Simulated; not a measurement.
Program: an electronic-structure code.

input.yaml

```yaml
crystal:
  periodic: [false, false, false]
  atoms:
    - { symbol: "N", position_ang: [-1.080779, 0.326027, -0.967807] }
    - { symbol: Mg, position_ang: [0.300297, -0.105772, 0.249248] }
    - { symbol: O, position_ang: [1.59163, -0.512898, 1.384748] }
    - { symbol: H, position_ang: [-0.971321, 0.645065, -1.927748] }
    - { symbol: H, position_ang: [-2.082569, 0.285239, -0.794601] }
    - { symbol: H, position_ang: [2.284843, -0.701762, 2.00986] }
basis:
  gaussian: { orbitals: def2-SVP }
hamiltonian:
  xc: r2scan
md:
  timestep: 1.0
  n_steps: 25
  ensemble: npt_langevin
  temperature: 500.0
  initial_velocities: maxwell_boltzmann
  seed: 451559
  pressure: 1.0
scf:
  lower_state_search: "off"
```

Launched with:

```bash
$ dft run input.yaml --threads 2 --pin off --max-ram 3072MiB --backend cpu --events-out ev --progress --plain --runs-dir out
```

Problem. What does the program answer?

Solution. The program refused the input.

```
Error: invalid value for `basis.gaussian`: such a run doesn't read md.pressure; remove what it names
```

Cost: the r2SCAN/def2-SVP dynamics run behind this (6 atoms in its input) lasted 0.03 s of wall time on 2 threads of Arm Neoverse N1. The host was shared, so the time is rough. The program was a development build.
